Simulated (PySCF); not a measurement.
**Vertical excitation energies**

Species: C₈H₁₁N.
SMILES: `CN(C)c1ccccc1`

Level of theory: TDDFT wB97X-D/def2-SVPD, vertical, gas phase, core orbitals frozen in the response in PySCF. Geometry: PBE0-D3(BJ)/def2-SVP; no solvent, vibrations or thermal averaging. Torsions of this conformer, `[CH3:1][N:2]([CH3:3])[c:4]1[cH:5][cH:6][cH:7][cH:8][cH:9]1`: C1–N2–C4–C5 8°.

```tsv
state	E (eV)	E (hartree)	f	symmetry	main configurations (H = HOMO, L = LUMO)
S1	4.73	0.1737	0.047	A″	H→L (90%)
S2	5.45	0.2005	0.251	A′	H→L+1 (88%)
S3	5.71	0.2100	0.045	A′	H→L+2 (87%)
S4	6.57	0.2414	0.0009	–	H→L+3 (90%)
S5	6.59	0.2422	0.018	A′	H→L+4 (85%)
S6	6.68	0.2454	0.150	A″	H-1→L+1 (55%), H-2→L (19%), H-1→L+2 (13%)
S7	6.74	0.2477	0.542	A′	H-1→L (78%)
S8	6.83	0.2509	0.044	A′	H→L+7 (72%), H→L+6 (14%)
S9	7.10	0.2610	0.030	A′	H→L+6 (68%), H→L+7 (12%), H→L+8 (9%)
S10	7.37	0.2710	0.0007	–	H→L+5 (45%), H-1→L+2 (22%), H-1→L+4 (18%)
```

Triplets, Tamm–Dancoff:

| state | E (eV) | λ (nm) | main configurations (H = HOMO, L = LUMO) |
| --- | --- | --- | --- |
| T1 | 3.94 | 314.8 | H→L+1 (64%), H→L+2 (14%), H-1→L (13%) |
| T2 | 3.94 | 314.6 | H→L (93%) |
| T3 | 4.67 | 265.5 | H-1→L (83%), H→L+1 (12%) |
| T4 | 5.61 | 221.0 | H-1→L+1 (78%), H-1→L+2 (18%) |

The lowest singlet comes at 262 nm (456 kJ/mol) in the ultraviolet; it is of moderate strength; its leading configuration is HOMO→LUMO (90%). The most intense listed level is S7 at 6.74 eV (184 nm, f = 0.542), 2.01 eV above S1. Löwdin shares by element: HOMO carbon 34% or more, nitrogen 30% (atoms not listed hold the other 36%); LUMO carbon 72% or more (atoms not listed hold the other 28%). The listed states span 2.65 eV, and the widest gap between neighbours is 0.86 eV (S3 to S4). Weighted by f, the mean energy of these states is 6.33 eV. Of the 10 states listed, 8 reach f = 0.01 and none stays under 0.0005. The vertical ionisation energy is 7.23 eV (ΔSCF), so S10 and higher lie in the continuum; a finite Gaussian basis only mimics such states. Symmetry labels in Cs follow from the direction of the transition dipole and are given only for states with f of 0.002 or more. Singlets were solved by full linear response, triplets in the Tamm–Dancoff approximation.

Run time: the TDDFT wB97X-D/def2-SVPD run behind this (20 atoms in its input) took 2.7 min on one thread (processor not recorded).
